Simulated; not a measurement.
Band gap (eV) of solids, most of them layered crystals (TlInSe2 is built of chains, and SnPS3, also written Sn2P2S6, is a three-dimensional framework), at two levels: HSE06 (plane waves, PAW), and PBE0 (PAW).

| solid | HSE06 | PBE0 |
|---|---|---|
| litharge PbO | 1.86 | 2.52 |
| TlInSe2 (I4/mcm, No. 140) | 1.12 | 1.73 |
| tetradymite Bi2Te3 | 0.64 | 1.13 |
| 1T (CdI2-type) SnS2 | 2.25 | 2.94 |
| GeSe (Pnma, No. 62) | 1.18 | ? |
| SnSe (Pnma, No. 62) | 0.99 | 1.55 |
| SnPS3 (Pc, No. 7) | 2.39 | 3.04 |
| AlCl3 (C2/m, No. 12) | 6.69 | 7.45 |
| CdCl2 (R-3m, No. 166) | 4.80 | 5.52 |
| 1T (CdI2-type) ZrSe2 | 0.88 | 1.52 |

### Question
Estimate the withheld PBE0 value from the other rows.

### Answer
One way: carry over the typical difference. The differences PBE0 − HSE06 of the other rows, in order: 0.49, 0.56, 0.61, 0.64, 0.65, 0.66, 0.69, 0.72, 0.76; median 0.65. GeSe (Pnma, No. 62): 1.18 + (0.65) = 1.83 eV; the run gives 1.80 eV. The differences spread from 0.49 to 0.76, so such an estimate is rough.

Of 10 rows, PBE0 is the larger in 10 and the smaller in 0.

Database compounds that came out metallic weren't drawn.

The program's runs of these crystals have no spin polarisation.

Density-functional gaps are differences of (generalised) Kohn–Sham levels.

Levels without +SOC have no spin–orbit coupling; where heavier elements are present it shifts gaps, mostly down, and can invert bands. Cells: HSE06 at the measured cell for 8 of them, at the measured cell (atoms relaxed with PBEsol) for 2 of them; PBE0 at the measured cell for 8 of them, at the measured cell (atoms relaxed with PBEsol) for 2 of them. The program's density-functional and Hartree–Fock values are scalar-relativistic unless marked +SOC, with PAW data made under PBE.
